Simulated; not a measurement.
Input file:

```yaml
crystal:
  periodic: [false, false, false]
  atoms:
    - {symbol: B, position_ang: [-0.008804, -1.729202, -2.211291]}
    - {symbol: Ge, position_ang: [-0.010378, 0.091269, 0.899941]}
    - {symbol: C, position_ang: [0.080259, 0.795772, -3.117682]}
    - {symbol: H, position_ang: [-0.113958, 2.487129, -3.988227]}
basis:
  gaussian: {orbitals: cc-pVDZ}
magnetization: {spin_polarized: false}
correlation: {method: mp2, electrons: all}
accuracy: high
```

```sh
$ dft run in.yaml --threads 1 --pin off --events-out ev --progress --plain --max-ram 2393MiB
```

(1) One thing in this input was set wrong on purpose, beside settings that are merely unusual. What is the gravest fault, and what does the program do?

Results:

(1) Coordinates in the wrong unit (values in bohr typed as Å, so distances are 1.89 times too long). How the run ends: converged.
```
1192 factors; integrals over basis functions are off by at most 4.4e-9 eV
mean field evaluation 1: about -58156.4319 eV, gradient 5.2e1 eV
mean field evaluation 2: about -58156.4650 eV, gradient 5.2e1 eV
mean field evaluation 4: about -58166.0235 eV, gradient 2.5e1 eV
mean field evaluation 8: about -58173.5440 eV, gradient 3.4e0 eV
mean field evaluation 16: about -58173.7584 eV, gradient 3.1e-1 eV
mean field evaluation 32: about -58173.8146 eV, gradient 2.4e-8 eV
mean field evaluation 64: about -58173.8145 eV, gradient 7.6e-2 eV
mean field evaluation 96: about -58169.7242 eV, gradient 9.1e0 eV
mean field evaluation 128: about -58173.7567 eV, gradient 4.3e-1 eV
mean field evaluation 160: about -58165.6637 eV, gradient 1.7e1 eV
mean field evaluation 192: about -58168.7119 eV, gradient 8.5e0 eV
mean field evaluation 224: about -58173.8145 eV, gradient 5.1e-2 eV
mean field evaluation 256: about -58173.7968 eV, gradient 7.9e-2 eV
mean field -58173.81461553 eV, -2137.8482554931 hartree, gradient 2.8e-8 eV, S^2 0.000000; 13 other end points of the search recorded, 0 dependent functions left out; unrestricted orbitals would lower it
mean field evaluation 288: about -58177.9975 eV, gradient 4.5e-2 eV
unrestricted determinant -58178.00043109 eV, -2138.0020813774 hartree, S^2 2.7525
reference -58173.81461553 eV, -2137.8482554931 hartree; 22, 22 occupied and 38, 38 virtual orbitals, 1192 factors
second order -7.22576447 eV of doubles, -0.00000000 eV of singles
Total energy: -58181.04038000 eV, -2138.1137974396 hartree
```

Time and hardware: the MP2/cc-pVDZ run behind this (4 atoms in its input) took 49 s of wall time on one thread of Intel Xeon at 2.5 GHz. The host was shared with other jobs. The program was a development build.
